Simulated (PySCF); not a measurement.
A species of formula C5H8N (doublet) has this rotational fingerprint, computed with PBE0-D3(BJ)/def2-SVP geometry optimisation, gas phase in PySCF 2.14.0:

* Rotational constants: A = 5499, B = 2481, C = 2301 MHz
* Dipole components: |μa| = 3.09 D, |μb| = 0.20 D, |μc| = 2.21 D
* Inertial defect: -75.98 u·Å²
* κ: -0.89

Task: Which candidate fits, each taken in the one conformer that was computed?
A. `[CH3:1][C:2]([CH3:3])[CH2:4][C:5]#[N:6]` (doublet state) with C1–C2–C4–C5 78°
B. `[CH2:1][C@H:2]([CH3:3])[CH2:4][C:5]#[N:6]` (doublet state) with H–C1–C2–C3 30° and -160°, C1–C2–C4–C5 64°
C. `[CH3:1][CH:2]([CH3:3])[CH:4][C:5]#[N:6]` (doublet state) with C1–C2–C4–C5 -162°

Result: B. It is [CH2][C@H](C)CC#N, an asymmetric top. The candidates at the same level (rigid rotor, commonest isotopes):

```
           SMILES  A (MHz)  B (MHz)  C (MHz)  μa (D)  μb (D)  μc (D)  Δ (u·Å²)  point group           rotor
     CC(C)[CH]C#N     7636     2035     1724    3.83    0.55    0.58    -21.49           C1  asymmetric top
[CH2][C@H](C)CC#N     5499     2481     2301    3.09    0.20    2.21    -75.98            –  asymmetric top
      C[C](C)CC#N     5630     2338     2077    3.19    0.04    1.75    -62.54            –  asymmetric top
```

`C[C](C)CC#N` has C 10 % too low; `CC(C)[CH]C#N` has A 39 % too high. No structure here is proved a minimum.

Run times: 3 timed runs behind this (PBE0-D3(BJ)/def2-SVP geometry optimisation; inputs of 14 atoms) took 41 to 88 s of wall time each, on one thread (processor not recorded).
